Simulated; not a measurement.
Stretching the C1–H2 bond in CH3 (SMILES [CH3]) (multiplicity 2 held, fragments rigid). Energies count from the point at 1.079 Å.
Geometry at that point (charge 0, multiplicity 2):
```tsv
atom	x (Å)	y (Å)	z (Å)
C	0.0000	0.0000	0.0000
H	1.0691	-0.1456	-0.0023
H	-0.6606	-0.8531	0.0045
H	-0.4085	0.9987	-0.0022
```

R- and RO- levels are restricted; in cc, def2 and unpolarised 6-31G sets they are followed outwards from rest. U- levels take the lowest unrestricted solution at each point, which mixes spins at long bonds. Active spaces are followed from a long bond inwards. Full CI gives the lowest state of the spin. Left out are points that failed, MP2 points that dive below the minimum, coupled-cluster points behind a jump of the amplitudes or a sharp parting from full CI or MRCI, small-basis points behind a change of solution, and semi-empirical points at long bonds. Curves can end on different states.

Correlated levels freeze the cores.

The values were computed with Gaussian orbitals. Values without a source in brackets are computed.

Energies in eV.

```
R (Å)  RO-MP2/6-31G  U-CCSD/6-31G  RO-CCSD(T)/6-31G  FIC-NEVPT4(SD) on CASSCF(3,3)/6-31G  FIC-MRCISD+Q on CASSCF(3,3)/6-31G  FCI/6-31G
-----  ------------  ------------  ----------------  -----------------------------------  ---------------------------------  ---------
0.863          1.43          1.47              1.47                                 1.47                               1.47       1.47
0.971          0.29          0.31              0.32                                 0.32                               0.32       0.32
1.079          0.00          0.00              0.00                                 0.00                               0.00       0.00
1.187          0.17          0.14              0.14                                 0.13                               0.14       0.13
1.295          0.57          0.51              0.50                                 0.50                               0.50       0.50
1.457          1.38          1.24              1.23                                 1.22                               1.22       1.22
1.619          2.24          2.00              1.97                                 1.96                               1.97       1.97
1.888          3.56          3.08              3.03                                 3.02                               3.02       3.02
2.158          4.66          3.82              3.74                                 3.74                               3.74       3.74
2.482          5.64          4.27              4.19                                 4.19                               4.19       4.20
2.913          6.40          4.45          left out                                 4.41                               4.41       4.42
3.453          6.63          4.48          left out                                 4.48                               4.48       4.49
```

Doubts at one or more of the structures used: a restricted determinant that unrestricted orbitals would lower (RO-MP2/6-31G, RO-CCSD(T)/6-31G); a spin-contaminated determinant (U-CCSD/6-31G); T1 above 0.05 (U-CCSD/6-31G, RO-CCSD(T)/6-31G); other coupled-cluster roots lie near (RO-CCSD(T)/6-31G).
